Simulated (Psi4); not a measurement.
# CH2BCl (SMILES B[C]Cl) at UPBE/aug-cc-pVDZ

Aim: the vertical electron affinity of CH2BCl at UPBE/aug-cc-pVDZ, from 2 runs. 

Program for the calculation: Psi4 1.11.

### Step 1. The system as given

CH2BCl: 5 atoms, total charge 0, spin state triplet. SMILES: `B[C]Cl`. The shape is that of a GFN2-xTB optimisation.

Bond lengths: B1–C2 1.474 Å, C2–Cl3 1.628 Å, B1–H4 1.177 Å, B1–H5 1.169 Å. Angles: B1–C2–Cl3 141.8°, C2–B1–H4 120.1°, C2–B1–H5 119.8°, H4–B1–H5 120.1°.

### Step 2. A single-point energy at UPBE/aug-cc-pVDZ

job.json reads:

```json
{
  "schema_name": "qcschema_input",
  "schema_version": 1,
  "molecule": {
    "schema_name": "qcschema_molecule",
    "schema_version": 2,
    "symbols": ["B", "C", "Cl", "H", "H"],
    "geometry": [0.78268677, 0.26337113, -0.89293339, -0.9211281, 0.53078627, 1.29395217, -2.77908793, -1.1019371, 3.12367949, 1.08797202, -1.73017655, -1.8325997, 1.82955724, 2.03795624, -1.69211746],
    "molecular_charge": 0,
    "molecular_multiplicity": 3,
    "fix_symmetry": "c1",
    "fix_com": true,
    "fix_orientation": true
  },
  "driver": "energy",
  "model": {
    "method": "pbe",
    "basis": "aug-cc-pVDZ"
  },
  "keywords": {
    "reference": "uks",
    "puream": true,
    "e_convergence": 1e-09,
    "d_convergence": 1e-08,
    "scf_type": "pk",
    "dft_radial_points": 99,
    "dft_spherical_points": 590,
    "maxiter": 200,
    "scf_properties": ["DIPOLE", "LOWDIN_CHARGES", "MAYER_INDICES"]
  }
}
```

On the command line:

```
psi4 --qcschema job.json -n 1 --memory 1600MB
```

stdout:

```text
[...]
  Running in c1 symmetry.
[...]
  Nuclear repulsion =   71.802307597696995
[...]
  Multiplicity = 3
[...]
  Nalpha       = 16
  Nbeta        = 14
[...]
    Number of basis functions: 91
[...]
   @UKS iter   1:  -523.10540836651660    4.77220e-01   1.22422e-02 ADIIS/DIIS
[...]
   @UKS iter  14:  -523.94793852168118   -2.04636e-12   7.08707e-09 DIIS
[...]
   @S^2 Observed:                2.004948437E+00
[...]
    Orbital Energies [Eh]
    ---------------------
    Alpha Occupied:
       1A   -100.746018     2A     -9.982684     3A     -9.244159
       4A     -7.067219     5A     -7.059833     6A     -7.057922
       7A     -6.515776     8A     -0.860306     9A     -0.604814
      10A     -0.477939    11A     -0.382697    12A     -0.380727
      13A     -0.369637    14A     -0.312585    15A     -0.231684
      16A     -0.197732
    Alpha Virtual:
      17A     -0.055962    18A     -0.014502    19A     -0.003883
      20A      0.015425    21A      0.017047    22A      0.030808
      23A      0.053995    24A      0.060003    25A      0.067144
[...]
  @UKS Final Energy:  -523.94793852168118
   => Energetics <=
    Nuclear Repulsion Energy =             71.8023075976969949
    One-Electron Energy =                -862.0748426745990400
    Two-Electron Energy =                 304.4479871663031645
    DFT Exchange-Correlation Energy =     -38.1233906110822787
    Empirical Dispersion Energy =           0.0000000000000000
    VV10 Nonlocal Energy =                  0.0000000000000000
    Total Energy =                       -523.9479385216811806
[...]
 Multipole Moments:
 ------------------------------------------------------------------------------------
     Multipole            Electronic (a.u.)      Nuclear  (a.u.)        Total (a.u.)
 ------------------------------------------------------------------------------------
 L = 1.  Multiply by 2.5417464519 to convert [e a0] to [Debye]
 Dipole X            :         45.6959806          -45.9403003           -0.2443197
 Dipole Y            :         13.7281608          -13.9235777           -0.1954170
 Dipole Z            :        -52.6302738           52.8768802            0.2466065
 Magnitude           :                                                    0.3983650
[...]
```

The result, in JSON:

```text
{
 "driver": "energy",
 "model": {
  "method": "pbe",
  "basis": "aug-cc-pVDZ"
 },
 "success": true,
 "return_result": -523.9479385216812,
 "properties": {
  "calcinfo_nbasis": 91,
  "calcinfo_nmo": 91,
  "calcinfo_nalpha": 16,
  "calcinfo_nbeta": 14,
  "calcinfo_natom": 5,
  "nuclear_repulsion_energy": 71.802307597697,
  "return_energy": -523.9479385216812,
  "scf_one_electron_energy": -862.074842674599,
  "scf_two_electron_energy": 304.44798716630316,
  "scf_xc_energy": -38.12339061108228,
  "scf_dipole_moment": [-0.24431970463965058, -0.1954169633032894, 0.24660646275653875],
  "scf_total_energy": -523.9479385216812,
  "scf_iterations": 14
 }
}
```

Wall time 20 s (1 thread of Intel Xeon 6975P-C (Granite Rapids), shared host); peak memory 0.8 GiB.

### Step 3. The doublet anion, same level

input.json reads:

```json
{
 "schema_name": "qcschema_input",
 "schema_version": 1,
 "molecule": {
  "schema_name": "qcschema_molecule",
  "schema_version": 2,
  "symbols": ["B", "C", "Cl", "H", "H"],
  "geometry": [0.78268677, 0.26337113, -0.89293339, -0.9211281, 0.53078627, 1.29395217, -2.77908793, -1.1019371, 3.12367949, 1.08797202, -1.73017655, -1.8325997, 1.82955724, 2.03795624, -1.69211746],
  "molecular_charge": -1,
  "molecular_multiplicity": 2,
  "fix_symmetry": "c1"
 },
 "driver": "energy",
 "model": {
  "method": "pbe",
  "basis": "aug-cc-pVDZ"
 },
 "keywords": {
  "reference": "uks",
  "puream": true,
  "e_convergence": 1e-09,
  "d_convergence": 1e-08,
  "scf_type": "pk",
  "dft_radial_points": 99,
  "dft_spherical_points": 590,
  "maxiter": 200
 }
}
```

On the command line:

```
psi4 --qcschema input.json -n 1 --memory 1600MB
```

stdout:

```text
[...]
  Running in c1 symmetry.
[...]
  Nuclear repulsion =   71.802307597696981
[...]
  Multiplicity = 2
[...]
  Nalpha       = 16
  Nbeta        = 15
[...]
    Number of basis functions: 91
[...]
   @UKS iter   1:  -523.14751640656618    4.35112e-01   1.23704e-02 DIIS/ADIIS
[...]
   @UKS iter  16:  -524.01291641030082   -2.72848e-12   2.70998e-09 DIIS
[...]
   @S^2 Observed:                7.603360705E-01
[...]
    Orbital Energies [Eh]
    ---------------------
    Alpha Occupied:
       1A   -100.517746     2A     -9.713915     3A     -9.016221
       4A     -6.839294     5A     -6.831441     6A     -6.829754
       7A     -6.253538     8A     -0.628026     9A     -0.348518
      10A     -0.238152    11A     -0.157002    12A     -0.145626
      13A     -0.132315    14A     -0.086748    15A      0.032572
      16A      0.037976
    Alpha Virtual:
      17A      0.119930    18A      0.121551    19A      0.128586
      20A      0.129553    21A      0.150746    22A      0.175273
      23A      0.182572    24A      0.206482    25A      0.211393
[...]
  @UKS Final Energy:  -524.01291641030082
   => Energetics <=
    Nuclear Repulsion Energy =             71.8023075976969807
    One-Electron Energy =                -869.1477082058788710
    Two-Electron Energy =                 311.6710130208148257
    DFT Exchange-Correlation Energy =     -38.3385288229337817
    Empirical Dispersion Energy =           0.0000000000000000
    VV10 Nonlocal Energy =                  0.0000000000000000
    Total Energy =                       -524.0129164103008179
[...]
 Multipole Moments:
 ------------------------------------------------------------------------------------
     Multipole            Electronic (a.u.)      Nuclear  (a.u.)        Total (a.u.)
 ------------------------------------------------------------------------------------
 L = 1.  Multiply by 2.5417464519 to convert [e a0] to [Debye]
 Dipole X            :         -3.7172851            2.4036172           -1.3136680
 Dipole Y            :         -1.1985038            0.5550762           -0.6434275
 Dipole Z            :          4.2554254           -2.8168870            1.4385384
 Magnitude           :                                                    2.0516129
[...]
```

The result, in JSON:

```text
{
 "driver": "energy",
 "model": {
  "method": "pbe",
  "basis": "aug-cc-pVDZ"
 },
 "success": true,
 "return_result": -524.0129164103008,
 "properties": {
  "calcinfo_nbasis": 91,
  "calcinfo_nmo": 91,
  "calcinfo_nalpha": 16,
  "calcinfo_nbeta": 15,
  "calcinfo_natom": 5,
  "nuclear_repulsion_energy": 71.80230759769698,
  "return_energy": -524.0129164103008,
  "scf_one_electron_energy": -869.1477082058789,
  "scf_two_electron_energy": 311.6710130208148,
  "scf_xc_energy": -38.33852882293378,
  "scf_dipole_moment": [-1.3136679556120034, -0.643427537961156, 1.4385384401337853],
  "scf_total_energy": -524.0129164103008,
  "scf_iterations": 16
 }
}
```

Run time: 24 s. Hardware: 1 thread of Intel Xeon 6975P-C (Granite Rapids), shared host; peak memory 0.81 GiB.

### Step 4. Results

Level: UPBE/aug-cc-pVDZ.

```
                                          quantity          value
                      triplet CH2BCl: total energy  -523.94794 Eh
                     triplet CH2BCl: dipole moment         1.01 D
triplet CH2BCl: HOMO energy (highest over α and β)       -5.38 eV
 triplet CH2BCl: LUMO energy (lowest over α and β)       -4.75 eV
                              triplet CH2BCl: ⟨S²⟩          2.005
                       doublet anion: total energy  -524.01292 Eh
 doublet anion: HOMO energy (highest over α and β)        1.12 eV
  doublet anion: LUMO energy (lowest over α and β)        2.69 eV
                               doublet anion: ⟨S²⟩          0.760
 vertical electron affinity (to the doublet anion)       1.768 eV
```

In words: At fixed nuclei the extra electron is bound by 1.77 eV (41 kcal/mol). The HOMO (doublet anion) lies at positive energy, 1.12 eV, as semi-local functionals often give for anions; only total energies tell whether the electron is bound.
